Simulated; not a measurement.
**Nudged elastic band run: H₇NSi**

input.yaml

```yaml
crystal:
  periodic: [false, false, false]
  atoms:
    - { symbol: Si, position_ang: [0.488283, 0.039382, -0.165463] }
    - { symbol: H, position_ang: [0.637871, -0.138533, 1.297754] }
    - { symbol: H, position_ang: [1.82826, 0.072195, -0.797117] }
    - { symbol: H, position_ang: [-0.216367, 1.313153, -0.440318] }
    - { symbol: H, position_ang: [-0.29143, -1.089164, -0.72488] }
    - { symbol: "N", position_ang: [-2.867571, -0.060274, 1.450475] }
    - { symbol: H, position_ang: [-2.821946, -0.715723, 0.675647] }
    - { symbol: H, position_ang: [-2.684238, 0.865716, 1.075093] }
    - { symbol: H, position_ang: [-2.105563, -0.286753, 2.084109] }
basis:
  gaussian: { orbitals: def2-mTZVP }
hamiltonian:
  xc: b3lyp
  dispersion: d4
neb:
  order_check: false
  images: 9
  f_tol: 0.03
  max_iterations: 60
  final_atoms:
    - { symbol: Si, position_ang: [-0.45694075, 0.05479047, -0.66673747] }
    - { symbol: H, position_ang: [-0.37805326, 0.27024839, 3.58983121] }
    - { symbol: H, position_ang: [0.62390115, -0.90531976, -0.34112568] }
    - { symbol: H, position_ang: [0.01137036, 1.44918482, -0.48675866] }
    - { symbol: H, position_ang: [-0.78574185, -0.12028151, -2.11051821] }
    - { symbol: "N", position_ang: [-1.75782565, -0.21526127, 0.44798725] }
    - { symbol: H, position_ang: [-2.10224312, -1.15370839, 0.60126787] }
    - { symbol: H, position_ang: [-2.51802972, 0.44855892, 0.51023385] }
    - { symbol: H, position_ang: [-0.66913817, 0.17178734, 2.91111984] }
  initial_path:
    images:
      - { positions_ang: [[0.488283, 0.039382, -0.165463], [0.637871, -0.138533, 1.297754], [1.82826, 0.072195, -0.797117], [-0.216367, 1.313153, -0.440318], [-0.29143, -1.089164, -0.72488], [-2.867571, -0.060274, 1.450475], [-2.821946, -0.715723, 0.675647], [-2.684238, 0.865716, 1.075093], [-2.105563, -0.286753, 2.084109]] }
      - { positions_ang: [[0.39072291, 0.03442681, -0.13215298], [0.51003871, -0.11992404, 1.40022088], [1.73815907, 0.06334124, -0.73441139], [-0.30996053, 1.29510217, -0.4414371], [-0.37097285, -1.10304769, -0.68491], [-2.69645024, -0.04891221, 1.2938567], [-2.80411969, -0.69109984, 0.5726251], [-2.60687936, 0.80790149, 1.16153993], [-1.88323901, -0.23778893, 2.01996886]] }
      - { positions_ang: [[0.29316282, 0.02947162, -0.09884295], [0.38220643, -0.10131508, 1.50268775], [1.64805814, 0.05448749, -0.67170579], [-0.40355406, 1.27705134, -0.44255621], [-0.45051571, -1.11693139, -0.64494001], [-2.52532948, -0.03755041, 1.13723841], [-2.78629338, -0.66647667, 0.4696032], [-2.52952072, 0.75008697, 1.24798687], [-1.66091503, -0.18882486, 1.95582873]] }
      - { positions_ang: [[0.19560273, 0.02451643, -0.06553293], [0.25437414, -0.08270612, 1.60515463], [1.5579572, 0.04563373, -0.60900018], [-0.4971476, 1.25900051, -0.44367531], [-0.53005856, -1.13081508, -0.60497001], [-2.35420873, -0.02618862, 0.98062011], [-2.76846708, -0.64185351, 0.3665813], [-2.45216208, 0.69227246, 1.3344338], [-1.43859104, -0.1398608, 1.89168859]] }
      - { positions_ang: [[0.09804264, 0.01956124, -0.0322229], [0.12654186, -0.06409715, 1.7076215], [1.46785627, 0.03677997, -0.54629458], [-0.59074113, 1.24094968, -0.44479442], [-0.60960141, -1.14469878, -0.56500001], [-2.18308797, -0.01482683, 0.82400181], [-2.75064077, -0.61723034, 0.26355939], [-2.37480344, 0.63445795, 1.42088074], [-1.21626705, -0.09089673, 1.82754846]] }
      - { positions_ang: [[0.00048255, 0.01460605, 0.00108712], [-0.00129043, -0.04548819, 1.81008838], [1.37775534, 0.02792621, -0.48358897], [-0.68433466, 1.22289885, -0.44591352], [-0.68914427, -1.15858247, -0.52503001], [-2.01196721, -0.00346504, 0.66738352], [-2.73281446, -0.59260718, 0.16053749], [-2.2974448, 0.57664343, 1.50732767], [-0.99394306, -0.04193266, 1.76340832]] }
      - { positions_ang: [[-0.09100211, 0.02264293, -0.1324778], [-0.07664299, 0.01765912, 2.16603695], [1.2269845, -0.15872298, -0.45509631], [-0.54519366, 1.26815604, -0.45408255], [-0.70846378, -0.95092228, -0.84212765], [-1.9611389, -0.04582428, 0.62350426], [-2.60670019, -0.70482742, 0.24868357], [-2.34156178, 0.55102653, 1.30790891], [-0.92898209, 0.00081134, 1.99295063]] }
      - { positions_ang: [[-0.18248677, 0.03067981, -0.26604272], [-0.15199556, 0.08080644, 2.52198551], [1.07621366, -0.34537218, -0.42660366], [-0.40605265, 1.31341324, -0.46225157], [-0.7277833, -0.74326209, -1.15922529], [-1.91031059, -0.08818353, 0.57962501], [-2.48058592, -0.81704766, 0.33682964], [-2.38567877, 0.52540963, 1.10849014], [-0.86402111, 0.04355534, 2.22249293]] }
      - { positions_ang: [[-0.27397143, 0.0387167, -0.39960763], [-0.22734813, 0.14395375, 2.87793408], [0.92544283, -0.53202137, -0.398111], [-0.26691165, 1.35867043, -0.4704206], [-0.74710282, -0.5356019, -1.47632293], [-1.85948227, -0.13054277, 0.53574576], [-2.35447165, -0.92926791, 0.42497572], [-2.42979575, 0.49979272, 0.90907138], [-0.79906013, 0.08629934, 2.45203523]] }
      - { positions_ang: [[-0.36545609, 0.04675358, -0.53317255], [-0.30270069, 0.20710107, 3.23388265], [0.77467199, -0.71867057, -0.36961834], [-0.12777065, 1.40392763, -0.47858963], [-0.76642233, -0.3279417, -1.79342057], [-1.80865396, -0.17290202, 0.49186651], [-2.22835739, -1.04148815, 0.51312179], [-2.47391273, 0.47417582, 0.70965262], [-0.73409915, 0.12904334, 2.68157754]] }
      - { positions_ang: [[-0.45694075, 0.05479047, -0.66673747], [-0.37805326, 0.27024839, 3.58983121], [0.62390115, -0.90531976, -0.34112568], [0.01137036, 1.44918482, -0.48675866], [-0.78574185, -0.12028151, -2.11051821], [-1.75782565, -0.21526127, 0.44798725], [-2.10224312, -1.15370839, 0.60126787], [-2.51802972, 0.44855892, 0.51023385], [-0.66913817, 0.17178734, 2.91111984]] }
```

Run as:

```bash
$ dft run input.yaml --threads 1 --pin off --max-ram 2048MiB --backend cpu --events-out ev --progress --plain --runs-dir out
```

Output, in part (warnings, iteration lines, the closing report on the highest movable image, with atoms numbered from 0):

```
NEB end point (image 0): max|allowed force component| = 2.984e-2 eV/Å (the criterion of neb.relax_end_points is 1.000e-2)
NEB end point (image 10): max|allowed force component| = 2.301e-2 eV/Å (the criterion of neb.relax_end_points is 1.000e-2)
NEB iter   1: max|band force component| = 1.944e1 eV/Å  barrier→ = 4.8015 eV  barrier← = 4.9520 eV  Δτ_max = 0.2000 Å  (252 SCF iters)
NEB iter   2: max|band force component| = 5.765e0 eV/Å  barrier→ = 3.3070 eV  barrier← = 3.4575 eV  Δτ_max = 0.2000 Å  (229 SCF iters)
NEB iter   3: max|band force component| = 5.626e0 eV/Å  barrier→ = 2.5443 eV  barrier← = 2.6948 eV  Δτ_max = 0.1018 Å  (220 SCF iters)
NEB iter   4: max|band force component| = 1.968e0 eV/Å  barrier→ = 2.2784 eV  barrier← = 2.4289 eV  Δτ_max = 0.2000 Å  (200 SCF iters)
NEB iter   5: max|band force component| = 2.477e0 eV/Å  barrier→ = 2.0934 eV  barrier← = 2.2439 eV  Δτ_max = 0.1011 Å  (208 SCF iters)
NEB iter   6: max|band force component| = 1.435e0 eV/Å  barrier→ = 2.1568 eV  barrier← = 2.3073 eV  Δτ_max = 0.0999 Å  (203 SCF iters)
NEB iter   7: max|band force component| = 6.696e-1 eV/Å  barrier→ = 2.2282 eV  barrier← = 2.3787 eV  Δτ_max = 0.1983 Å  (199 SCF iters)
NEB iter   8: max|band force component| = 1.263e0 eV/Å  barrier→ = 2.3963 eV  barrier← = 2.5468 eV  Δτ_max = 0.1001 Å  (203 SCF iters)
NEB iter   9: max|band force component| = 1.477e0 eV/Å  barrier→ = 2.3178 eV  barrier← = 2.4683 eV  Δτ_max = 0.0510 Å  (198 SCF iters)
NEB iter  10: max|band force component| = 9.119e-1 eV/Å  barrier→ = 2.1945 eV  barrier← = 2.3451 eV  Δτ_max = 0.0504 Å  (197 SCF iters)
NEB iter  11: max|band force component| = 7.484e-1 eV/Å  barrier→ = 2.1209 eV  barrier← = 2.2714 eV  Δτ_max = 0.1011 Å  (197 SCF iters)
NEB iter  12: max|band force component| = 7.299e-1 eV/Å  barrier→ = 2.0479 eV  barrier← = 2.1984 eV  Δτ_max = 0.0507 Å  (195 SCF iters)
NEB iter  13: max|band force component| = 1.504e0 eV/Å  barrier→ = 1.8323 eV  barrier← = 1.9828 eV  CI = image 4  Δτ_max = 0.1009 Å  (197 SCF iters)
NEB iter  14: max|band force component| = 1.752e0 eV/Å  barrier→ = 1.9290 eV  barrier← = 2.0795 eV  CI = image 4  Δτ_max = 0.2000 Å  (200 SCF iters)
NEB iter  15: max|band force component| = 2.083e0 eV/Å  barrier→ = 2.5008 eV  barrier← = 2.6513 eV  CI = image 4  Δτ_max = 0.1001 Å  (203 SCF iters)
NEB iter  16: max|band force component| = 1.405e0 eV/Å  barrier→ = 2.3836 eV  barrier← = 2.5341 eV  CI = image 4  Δτ_max = 0.2000 Å  (194 SCF iters)
NEB iter  17: max|band force component| = 5.850e-1 eV/Å  barrier→ = 2.2411 eV  barrier← = 2.3916 eV  CI = image 4  Δτ_max = 0.1993 Å  (204 SCF iters)
NEB iter  18: max|band force component| = 4.993e-1 eV/Å  barrier→ = 2.1595 eV  barrier← = 2.3100 eV  CI = image 4  Δτ_max = 0.1004 Å  (192 SCF iters)
NEB iter  19: max|band force component| = 4.774e-1 eV/Å  barrier→ = 2.1251 eV  barrier← = 2.2756 eV  CI = image 4  Δτ_max = 0.2000 Å  (192 SCF iters)
NEB iter  20: max|band force component| = 6.915e-1 eV/Å  barrier→ = 2.0737 eV  barrier← = 2.2242 eV  CI = image 4  Δτ_max = 0.1414 Å  (198 SCF iters)
NEB iter  21: max|band force component| = 6.579e-1 eV/Å  barrier→ = 2.0098 eV  barrier← = 2.1603 eV  CI = image 4  Δτ_max = 0.2000 Å  (187 SCF iters)
NEB iter  22: max|band force component| = 4.945e-1 eV/Å  barrier→ = 1.9957 eV  barrier← = 2.1462 eV  CI = image 4  Δτ_max = 0.1379 Å  (204 SCF iters)
NEB iter  23: max|band force component| = 3.030e-1 eV/Å  barrier→ = 1.9893 eV  barrier← = 2.1399 eV  CI = image 4  Δτ_max = 0.0953 Å  (194 SCF iters)
NEB iter  24: max|band force component| = 3.725e-1 eV/Å  barrier→ = 1.9873 eV  barrier← = 2.1378 eV  CI = image 4  Δτ_max = 0.0473 Å  (189 SCF iters)
NEB iter  25: max|band force component| = 1.625e-1 eV/Å  barrier→ = 1.9813 eV  barrier← = 2.1319 eV  CI = image 4  Δτ_max = 0.0427 Å  (193 SCF iters)
NEB iter  26: max|band force component| = 1.177e-1 eV/Å  barrier→ = 1.9792 eV  barrier← = 2.1297 eV  CI = image 4  Δτ_max = 0.0543 Å  (185 SCF iters)
NEB iter  27: max|band force component| = 6.503e-2 eV/Å  barrier→ = 1.9783 eV  barrier← = 2.1288 eV  CI = image 4  Δτ_max = 0.0626 Å  (192 SCF iters)
NEB iter  28: max|band force component| = 1.112e-1 eV/Å  barrier→ = 1.9783 eV  barrier← = 2.1288 eV  CI = image 4  Δτ_max = 0.0242 Å  (189 SCF iters)
NEB iter  29: max|band force component| = 3.778e-2 eV/Å  barrier→ = 1.9783 eV  barrier← = 2.1288 eV  CI = image 4  Δτ_max = 0.0314 Å  (189 SCF iters)
NEB iter  30: max|band force component| = 9.945e-2 eV/Å  barrier→ = 1.9782 eV  barrier← = 2.1287 eV  CI = image 4  Δτ_max = 0.0157 Å  (174 SCF iters)
NEB iter  31: max|band force component| = 6.781e-2 eV/Å  barrier→ = 1.9782 eV  barrier← = 2.1287 eV  CI = image 4  Δτ_max = 0.0157 Å  (166 SCF iters)
NEB iter  32: max|band force component| = 6.521e-2 eV/Å  barrier→ = 1.9781 eV  barrier← = 2.1286 eV  CI = image 4  Δτ_max = 0.0114 Å  (171 SCF iters)
NEB iter  33: max|band force component| = 1.541e-2 eV/Å  barrier→ = 1.9781 eV  barrier← = 2.1286 eV  CI = image 4  Δτ_max = 0.0000 Å  (361 SCF iters)
Total energy: -9480.78865263 eV, -348.4125566749 hartree
Atom 0 at    -0.296881     0.038217    -0.116867 Å, force     0.006970     0.001485    -0.000279 eV/Å
Atom 1 at    -0.012011    -0.970466     1.561405 Å, force    -0.001188    -0.003603    -0.002235 eV/Å
Atom 2 at     0.884040     0.814364     0.307683 Å, force    -0.000060     0.001211     0.000169 eV/Å
Atom 3 at    -0.870431     0.888311    -1.223531 Å, force     0.000005     0.000037     0.001759 eV/Å
Atom 4 at    -0.112360    -1.269529    -0.774185 Å, force     0.000075    -0.002072     0.000566 eV/Å
Atom 5 at    -1.814883     0.169278     1.002154 Å, force     0.004771    -0.005638     0.012698 eV/Å
Atom 6 at    -2.677900    -0.243609     0.649311 Å, force    -0.002256    -0.002019     0.003908 eV/Å
Atom 7 at    -2.016473     1.093427     1.382448 Å, force    -0.003777     0.004244    -0.004549 eV/Å
Atom 8 at    -1.115802    -0.519995     1.666880 Å, force    -0.004540     0.006356    -0.012038 eV/Å
Dipole moment:    -0.658659     0.287316     0.052410 e Å
```

The run converged. Beside the main top the profile has a ripple of under 15 meV (maxima at images 4, 8), which may be a very shallow well or noise. Neighbouring images differ by up to 2.0 eV, so the band resolves the path poorly. A vibrational analysis at the climbing image gives one clearly imaginary mode, 1404i cm⁻¹: a first-order saddle point. The orbitals stay closed-shell, which can raise the energy where a bond breaks towards radicals; this wasn't checked here.

Final band (atoms are numbered from 1 in the order of the input):

```csv
image,path coordinate (Å),energy (kJ/mol),Si1–H2 (Å),N6–H9 (Å),Si1–N6 (Å)
0,0.00,0.0,1.48,1.02,3.73
1,0.99,1.6,1.48,1.02,3.72
2,1.98,16.7,1.48,1.01,2.82
3,2.97,89.0,1.53,1.01,2.30
4,3.96,190.9,1.98,1.19,1.89
5,5.26,-4.2,3.03,2.25,1.74
6,6.56,-12.6,3.85,2.99,1.73
7,7.86,-14.4,4.33,2.75,1.73
8,9.16,-13.4,4.23,2.96,1.73
9,10.46,-14.1,4.25,2.77,1.73
10,11.76,-14.5,4.26,2.72,1.73
```

The run took 10 min on 1 thread of Intel(R) Xeon(R) Platinum 8175M CPU @ 2.50GHz (Skylake/Cascade Lake), with other jobs on the host, peak memory 0.14 GiB.
